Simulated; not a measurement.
Level of theory: frozen-core CCSDT(Q)/6-31g // B3LYP-D3(BJ)/def2-TZVP.

Input:
```yaml
crystal:
  periodic: [false, false, false]
  atoms:
    - { symbol: C, position_ang: [2.077658, 0.235451, -0.198312] }
    - { symbol: C, position_ang: [0.843236, -0.175845, -0.230047] }
    - { symbol: C, position_ang: [-0.393532, -0.580423, -0.257724] }
    - { symbol: C, position_ang: [-1.556663, 0.165782, 0.337171] }
    - { symbol: H, position_ang: [2.488205, 0.855136, -0.988089] }
    - { symbol: H, position_ang: [2.741464, -0.02887, 0.617656] }
    - { symbol: H, position_ang: [-0.611883, -1.527664, -0.74529] }
    - { symbol: H, position_ang: [-2.299182, 0.400292, -0.430162] }
    - { symbol: H, position_ang: [-1.231113, 1.096851, 0.798835] }
    - { symbol: H, position_ang: [-2.058189, -0.440712, 1.095963] }
basis:
  gaussian: { orbitals: "6-31g" }
correlation:
  method: ccsdt_q
```

Output:

```
Functional definition: HF
1154 factors; integrals over basis functions are off by at most 2.1e-7 eV
mean field evaluation 1: about -4211.8398 eV, gradient 2.2e1 eV
mean field evaluation 2: about -4211.8431 eV, gradient 2.2e1 eV
mean field evaluation 4: about -4213.4822 eV, gradient 1.9e0 eV
mean field evaluation 8: about -4213.4948 eV, gradient 8.0e-3 eV
mean field evaluation 16: about -4213.4940 eV, gradient 2.7e-1 eV
mean field -4213.49484938 eV, -154.8430797054 hartree, gradient 1.7e-6 eV, S^2 0.000000; 0 other end points of the search recorded, 0 dependent functions left out; unrestricted orbitals would lower it
4 core orbitals not correlated
reference -4213.49484938 eV, -154.8430797054 hartree; 11, 11 occupied and 33, 33 virtual orbitals, 1154 factors
second order -9.58822230 eV of doubles, -0.00000000 eV of singles
cycle   1  -10.25517298 eV  change   -6.7e-1 eV  update   9.9e-2
cycle   2  -10.88652726 eV  change   -6.3e-1 eV  update   4.4e-2
cycle   3  -11.15165792 eV  change   -2.7e-1 eV  update   2.2e-2
cycle   4  -11.13558579 eV  change    1.6e-2 eV  update   7.6e-3
cycle   5  -11.13648855 eV  change   -9.0e-4 eV  update   3.9e-3
cycle   6  -11.14008929 eV  change   -3.6e-3 eV  update   1.3e-3
cycle   7  -11.14060145 eV  change   -5.1e-4 eV  update   6.2e-4
cycle   8  -11.14069890 eV  change   -9.7e-5 eV  update   2.3e-4
cycle   9  -11.14076342 eV  change   -6.5e-5 eV  update   1.0e-4
cycle  10  -11.14075135 eV  change    1.2e-5 eV  update   3.2e-5
cycle  11  -11.14074087 eV  change    1.0e-5 eV  update   1.2e-5
cycle  12  -11.14075574 eV  change   -1.5e-5 eV  update   5.2e-6
cycle  13  -11.14075952 eV  change   -3.8e-6 eV  update   1.8e-6
cycle  14  -11.14076346 eV  change   -3.9e-6 eV  update   7.6e-7
cycle  15  -11.14076438 eV  change   -9.2e-7 eV  update   2.5e-7
perturbative correction -0.02232732 eV, -0.0008205140 hartree
Total energy: -4224.65794108 eV, -155.2533157587 hartree
```
